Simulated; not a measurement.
System: CH2O, net charge 0, triplet state. SMILES of the parent species: C=O
Geometry: optimised at B3LYP-D3(BJ)/def2-TZVP.

Parts of the frozen-core correlation energy in cc-pVDZ (hartree). Frozen orbitals: 2; correlated occupied orbitals by spin: 7 and 5; virtual: 29 and 31.

```tsv
term	value
reference (HF)	-113.80428
MP2 opposite-spin	-0.19716
MP2 same-spin	-0.06453
CCSD correlation	-0.29264
(T)	-0.00693
CCSDT minus CCSD(T)	-0.00087
CCSDT(Q) minus CCSD(T)	-0.00141
T1 diagnostic	0.029
largest doubles amplitude	0.051
<S^2> of the reference	2.013
```
